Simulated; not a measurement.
Related cells compared by their volume per atom.

Cell A: Al (fcc, Fm-3m), 1 atom in the cell, k-point mesh 26×26×26 on the run's own vectors.
```
CELL_PARAMETERS angstrom
      0.00000     2.02070     2.02070
      2.02070     0.00000     2.02070
      2.02070     2.02070     0.00000
ATOMIC_POSITIONS crystal
  Al 0.00000 0.00000 0.00000
```

Cell B: Al (diamond, Fd-3m), 2 atoms in the cell; this is a structure built by hand that this text hasn't matched to a measured one, k-point mesh 18×18×18 on the run's own vectors.
```yaml
crystal:
  lattice:
    - [0.00000, 3.02389, 3.02389]
    - [3.02389, 0.00000, 3.02389]
    - [3.02389, 3.02389, 0.00000]
  atoms:
    - { symbol: Al, position: [0.50000, 0.50000, 0.50000] }
    - { symbol: Al, position: [0.75000, 0.75000, 0.75000] }
```

Plane-wave PAW calculations with the program, its default PAW set. Each column's cells are at rest at that level. Cells are local rest points, mostly with their start's symmetry. The meshes named are those of the closing points.

Values (Å³):

| cell | PBE | r2SCAN (own geometry) |
|---|---|---|
| A | 16.50 | 15.94 |
| B | 27.65 | 27.43 |

With PBE the value of B exceeds that of A by 11.15 Å³. With r2SCAN (own geometry) the value of B exceeds that of A by 11.49 Å³.
